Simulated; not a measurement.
Job for the program: R-wB97X-V/def2-TZVPPD on CH6Si (SMILES C[SiH3]) with ghost functions, monomers drawn apart or pushed together. Files ending in .json are basis or fitting sets from the Basis Set Exchange.

Input:
```yaml
crystal:
  periodic: [false, false, false]
  atoms:
    - {symbol: C, position_ang: [-0.78592374, -0.99863500, 3.43754277]}
    - {symbol: Si, position_ang: [0.50760298, 0.35432103, 3.52837477]}
    - {symbol: H, position_ang: [-1.74005751, -0.65227413, 3.83911113]}
    - {symbol: H, position_ang: [-0.47453006, -1.87217219, 4.01326769]}
    - {symbol: H, position_ang: [-0.94126480, -1.30664632, 2.40296967]}
    - {symbol: H, position_ang: [0.07667158, 1.55182830, 2.76592443]}
    - {symbol: H, position_ang: [1.79946773, -0.10987235, 2.96697308]}
    - {symbol: H, position_ang: [0.73673606, 0.76578729, 4.93581171]}
basis:
  gaussian:
    orbitals: def2-TZVPPD.json
    ghost_atoms:
      - {symbol: C, position_ang: [0.49074101, -0.01534055, 0.01815899]}
      - {symbol: C, position_ang: [-0.80890597, 0.21795925, 0.12473274]}
      - {symbol: H, position_ang: [1.21802277, 0.54424305, 0.59331307]}
      - {symbol: H, position_ang: [0.88058685, -0.77579937, -0.64766258]}
      - {symbol: H, position_ang: [-1.53757281, -0.34111743, -0.44987396]}
      - {symbol: H, position_ang: [-1.19579271, 0.97847724, 0.79194922]}
hamiltonian:
  xc: {name: wB97X-V}
scf: {lower_state_search: off}
```

The head of its log:

```
WARN dft: RAYON_NUM_THREADS=2 ignored (pool sized by the plan → 2); use --threads N
Functional definition: wB97X-V
these checks for a lower state are left out or cut short: stability, starts, cluster_reference, orbital_swaps, neighbouring_geometries, increment
integrals: 0.39 GiB planned
1363 factors; their error is unknown
integrals: 0.43 GiB planned
469 factors; integrals over basis functions are off by at most 4.1e-5 eV
mean field: 2.98 GiB planned
mean field evaluation 1: about -9009.3822 eV, gradient 3.2e1 eV
mean field evaluation 2: about -9010.4842 eV, gradient 2.3e1 eV
```

Task: Give the final energy of this run.

Result: -331.1730 hartree.
